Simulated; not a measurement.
in.yaml

```yaml
crystal:
  periodic: [false, false, false]
  atoms:
    - {symbol: Al, position_ang: [0.000000, 0.000000, 0.000000]}
    - {symbol: Na, position_ang: [0.000000, 0.000000, 3.173300]}
basis:
  gaussian: {orbitals: def2-SVP}
magnetization: {spin_polarized: false, initial_magnetization: 2}
hamiltonian: {pseudopotentials: {relativity: none}}
correlation: {method: mp2, frozen_orbitals: {Al: 20}}
```

```sh
$ dft run in.yaml --threads 1 --pin off --events-out ev --progress --plain --max-ram 2393MiB
```

**Question.** One thing in this input was set wrong on purpose, beside settings that are merely unusual. What is the gravest fault, and what does the program do?

**Answer.** Wrong frozen-orbital counts. How the run ends: refused.
```
Error: "frozen_orbitals" has no count for Na
```

The MP2/def2-SVP run behind this (2 atoms in its input) lasted 0.03 s of wall time on one thread of Arm Neoverse V1. The host was shared, and the program was a development build.
